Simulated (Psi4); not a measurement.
# H2S2 (SMILES SS): SVWN5/def2-TZVPP

What is the energy change on altering one bond length of H2S2 at SVWN5/def2-TZVPP? 

The results are computed with Psi4 1.11.

1 further run of the same task is left out (it didn't finish).

**1. The molecule**

H2S2: 4 atoms, total charge 0, spin state singlet. SMILES: `SS`. The shape is that of a PBE0-D4/def2-TZVP optimisation.

Bond lengths: S1–S2 2.046 Å, S1–H3 1.347 Å, S2–H4 1.347 Å. Angles: S1–S2–H4 98.6°, S2–S1–H3 98.6°.

**2. A single-point energy at SVWN5/def2-TZVPP**

File calc.in:

```
memory 2200 mb

molecule {
  0 1
  S      1.48245235    -1.49139075     0.31499845
  S      0.11379931     2.11944123     0.12729195
  H     -0.42598206    -2.55602466     1.61926852
  H     -1.17028849     1.92799308    -2.06159672
  units au
  symmetry c1
}

set globals {
  basis def2-TZVPP
  puream true
  e_convergence 1e-09
  d_convergence 1e-08
  scf_type pk
  dft_radial_points 99
  dft_spherical_points 590
}

result, w = energy('scf', dft_functional={"name": "SVWN5", "x_functionals": {"LDA_X": {}}, "c_functionals": {"LDA_C_VWN": {}}}, return_wfn=True)
oeprop(w, 'DIPOLE', 'WIBERG_LOWDIN_INDICES', 'MAYER_INDICES')
print_variables()
```

Run with:

```
$ psi4 calc.in calc.out -n 1
```

calc.out:

```text
[...]
  Running in c1 symmetry.
[...]
  Nuclear repulsion =   85.443143548822533
[...]
  Multiplicity = 1
[...]
  Nalpha       = 17
  Nbeta        = 17
[...]
    Number of basis functions: 112
[...]
   @RKS iter   1:  -794.76452466239220   -1.74380e-02   5.26545e-03 ADIIS/DIIS
[...]
   @RKS iter  10:  -794.86496766751236   -4.72937e-11   5.20936e-09 DIIS
[...]
    Orbital Energies [Eh]
    ---------------------
    Doubly Occupied:
       1A    -87.734940     2A    -87.734939     3A     -7.661323
       4A     -7.661286     5A     -5.718448     6A     -5.718224
       7A     -5.713476     8A     -5.713438     9A     -5.705922
      10A     -5.705921    11A     -0.743713    12A     -0.611733
      13A     -0.419721    14A     -0.371035    15A     -0.329700
      16A     -0.235178    17A     -0.234223
[...]
  @RKS Final Energy:  -794.86496766751236
   => Energetics <=
    Nuclear Repulsion Energy =             85.4431435488225333
    One-Electron Energy =               -1271.1275598819163406
    Two-Electron Energy =                 440.1380931247701938
    DFT Exchange-Correlation Energy =     -49.3186444591887323
    Empirical Dispersion Energy =           0.0000000000000000
    VV10 Nonlocal Energy =                  0.0000000000000000
    Total Energy =                       -794.8649676675123601
[...]
 Multipole Moments:
 ------------------------------------------------------------------------------------
     Multipole            Electronic (a.u.)      Nuclear  (a.u.)        Total (a.u.)
 ------------------------------------------------------------------------------------
 L = 1.  Multiply by 2.5417464519 to convert [e a0] to [Debye]
 Dipole X            :          1.0872236           -1.5340099           -0.4467862
 Dipole Y            :          0.4277657           -0.6035486           -0.1757829
 Dipole Z            :          0.3012617           -0.4250601           -0.1237984
 Magnitude           :                                                    0.4958262
[...]
```

It took 5.7 s on 1 thread of Intel Xeon 6975P-C (Granite Rapids), shared host; peak memory 0.66 GiB.

**3. The distorted shape: energy and forces at SVWN5/def2-TZVPP**

File job.in:

```
memory 2200 mb

molecule system {
  S      1.328082    -0.708163     1.093327
  S      0.603822     1.202607     0.993997
  H      0.318182    -1.271543     1.783517
  H     -0.619290     1.020250    -1.090950
  units angstrom
  symmetry c1
}

set {
  basis                def2-TZVPP
  puream               true
  e_convergence        1e-09
  d_convergence        1e-08
  scf_type             pk
  dft_radial_points    99
  dft_spherical_points 590
}

energy_value, wavefunction = gradient('scf', dft_functional={"name": "SVWN5", "x_functionals": {"LDA_X": {}}, "c_functionals": {"LDA_C_VWN": {}}}, return_wfn=True)
print_variables()
```

Run with:

```
$ psi4 job.in job.out -n 1
```

job.out:

```text
[...]
  Running in c1 symmetry.
[...]
  Nuclear repulsion =   81.868102922887644
[...]
  Multiplicity = 1
[...]
  Nalpha       = 17
  Nbeta        = 17
[...]
    Number of basis functions: 112
[...]
   @RKS iter   1:  -794.54765455201368   -2.17157e-02   5.98325e-03 ADIIS/DIIS
[...]
   @RKS iter  15:  -794.75837749098173   -8.86757e-11   3.73464e-09 DIIS
[...]
    Orbital Energies [Eh]
    ---------------------
    Doubly Occupied:
       1A    -87.760257     2A    -87.755985     3A     -7.685287
       4A     -7.676765     5A     -5.741216     6A     -5.736849
       7A     -5.733654     8A     -5.732088     9A     -5.731965
      10A     -5.720618    11A     -0.743498    12A     -0.592841
      13A     -0.406542    14A     -0.344891    15A     -0.320114
      16A     -0.235312    17A     -0.231784
[...]
  @RKS Final Energy:  -794.75837749098173
   => Energetics <=
    Nuclear Repulsion Energy =             81.8681029228876440
    One-Electron Energy =               -1263.6046778295940385
    Two-Electron Energy =                 436.1315091125070467
    DFT Exchange-Correlation Energy =     -49.1533116967823389
    Empirical Dispersion Energy =           0.0000000000000000
    VV10 Nonlocal Energy =                  0.0000000000000000
    Total Energy =                       -794.7583774909817294
[...]
 Multipole Moments:
 ------------------------------------------------------------------------------------
     Multipole            Electronic (a.u.)      Nuclear  (a.u.)        Total (a.u.)
 ------------------------------------------------------------------------------------
 L = 1.  Multiply by 2.5417464519 to convert [e a0] to [Debye]
 Dipole X            :          1.8918683           -2.0276087           -0.1357404
 Dipole Y            :          0.1569302           -0.6771405           -0.5202103
 Dipole Z            :          1.4908451           -1.2664605            0.2243847
 Magnitude           :                                                    0.5825742
[...]
  -Total Gradient:
     Atom            X                  Y                   Z
    ------   -----------------  -----------------  -----------------
       1        0.000752562874    -0.026177772007     0.000888633681
       2        0.013983505811     0.029073361395     0.040074272138
       3        0.005638737015     0.003994266914    -0.003990032094
       4       -0.020374014536    -0.006889421935    -0.036973353899
[...]
```

It took 9.9 s on 1 thread of Intel Xeon 6975P-C (Granite Rapids), shared host; peak memory 0.66 GiB.

**4. What came out**

Level: SVWN5/def2-TZVPP.

| quantity | value |
| --- | --- |
| first shape: total energy | -794.86497 Eh |
| first shape: dipole moment | 1.26 D |
| first shape: HOMO energy | -6.37 eV |
| first shape: LUMO energy | -2.11 eV |
| first shape: HOMO–LUMO gap | 4.26 eV |
| distorted shape: total energy | -794.75838 Eh |
| distorted shape: dipole moment | 1.48 D |
| distorted shape: HOMO energy | -6.31 eV |
| distorted shape: LUMO energy | -4.68 eV |
| distorted shape: HOMO–LUMO gap | 1.63 eV |
| distorted shape: largest force on an atom | 2.645 eV/Å |
| energy change with the S2–H4 bond stretched from 1.347 to 2.424 Å | 2.900 eV |

**Reading.** One bond (distorted shape) is far stretched, which a spin-restricted single reference describes badly; a broken-symmetry solution may lie lower. With the S2–H4 bond stretched from 1.347 to 2.424 Å the energy rises by 2.90 eV (67 kcal/mol). The first shape isn't relaxed at this level, so the change isn't measured from a minimum. A restricted reference can't describe the breaking bond well at this length.
